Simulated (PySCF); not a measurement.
Here is a computed PBE0-D3(BJ)/def2-SVP geometry (Å):
```
C 
C   1  1.3286
C   2  1.4468  1  152.87
Cl  3  1.6765  2  147.76  1    -0.31
C   3  1.3215  2   62.83  1   179.58
Cl  5  1.6762  2  147.68  3   179.87
H   1  1.0907  2  120.46  3  -179.62
H   1  1.0906  2  120.57  3     0.41
```
Z-matrix in Å and degrees, rows numbered from 1.

Charge 0, singlet.

Problem. Read off the bonds between heavy atoms and their formal orders.

Solution. C1–C2 (double); C2–C3 (single); C3–Cl4 (single); C3–C5 (double); C5–Cl6 (single); C2–C5 (single). Hydrogens: H7, H8 on C1.

Problem. Give the structure as a SMILES string.

Solution. `C=C1C(Cl)=C1Cl`, C4H2Cl2. Among its features: C=C double bond, C–Cl bond and cyclopropene ring.

Problem. What is the point group of this geometry?

Solution. C2v (every atom within 0.08 Å of its image).

Problem. Which rings does it hold (smallest set)?

Solution. C2–C3–C5 (3 members).

Problem. Describe the place of each heavy atom.

Solution. C1: terminal =CH2 carbon; C2: fully substituted alkene carbon; C3/C5: vinylic C–Cl carbon; Cl4/Cl6: vinyl chlorine.

Problem. What is the arrangement about C1?

Solution. It has 3 neighbours (C2, H7, H8) and is planar (angles 120.6°, 120.5° and 119.0°, sum 360.0°, 0.00 Å off the plane of its three neighbours).

Problem. What is the arrangement about C2?

Solution. It has 3 neighbours (C1, C3, C5) and has angles 152.9°, 152.8° and 54.3°, sum 360.0°, 0.00 Å off the plane of its three neighbours.

The PBE0-D3(BJ)/def2-SVP geometry optimisation behind this (8 atoms in its input) took 34 s on one thread of Arm Neoverse V1, with a peak memory of 0.42 GiB. The host was shared with other jobs.
